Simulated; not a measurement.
# Loss of H2: C5H10O → C5H8O + H2

Species: C5H10O (cyclopentanol) `OC1CCCC1`, singlet; C5H8O `O=C1CCCC1`, singlet; H2 (hydrogen), singlet. 

Shapes, held fixed at every level: PBE0-D4/def2-TZVP. Flexible molecules stand in one conformer, not always the lowest. Programs: an electronic-structure code. The zero-point and thermal change to 298 K, harmonic and unscaled (PBE0-D4/def2-TZVP), is -29.4 kJ/mol.

(1) Estimate ΔH(298 K) of this reaction.

## Answers

(1) The highest level, CCSD(T)/CBS estimate, gives ΔH(298 K) = +48.6 kJ/mol; the levels span +32.6 to +75.6. The column of differences is taken from that level and isn't an error. No measured value is set beside it here. The CBS estimate extrapolates MP2 from def2-TZVPP and def2-QZVPP and adds CCSD(T) − MP2 in the triple-zeta set, cores frozen; for H2 it overshoots the exact energy by about 1 mEh. Core time is wall time times threads, on shared x86 and Arm servers, and rough.

```csv
level,kind,ΔH(298 K) (kJ/mol),less CCSD(T)/CBS estimate,core time (sum over the molecules)
HF/def2-SVP,Hartree–Fock,+35.8,-12.8,–
SPW92/def2-TZVPP,LDA,+75.6,+27.0,15 s
r2SCAN-D4/def2-TZVPP,meta-GGA,+38.9,-9.7,53 s
B3LYP-D4/def2-TZVPP,global hybrid,+32.6,-16.0,58 s
BHLYP-D4/def2-TZVPP,global hybrid,+47.4,-1.2,37 s
r2SCAN0-D4/def2-TZVPP,global hybrid,+52.0,+3.4,55 s
CCSD(T)/def2-SVP,coupled cluster or CI,+37.2,-11.4,2 min
CCSD(T)/CBS estimate,coupled cluster or CI,+48.6,0.0,77 min
```

Cost: 21 of the runs behind this (inputs of 2 to 16 atoms) took 0.05 s to 4.4 min of wall time each (median 4 s), on 2 to 4 threads of AMD EPYC 7R13 or Arm Neoverse V1 (where recorded), plus one NVIDIA H100 GPU for 7 of the runs. Some hosts and some GPUs were shared with other jobs. The program was a development build.
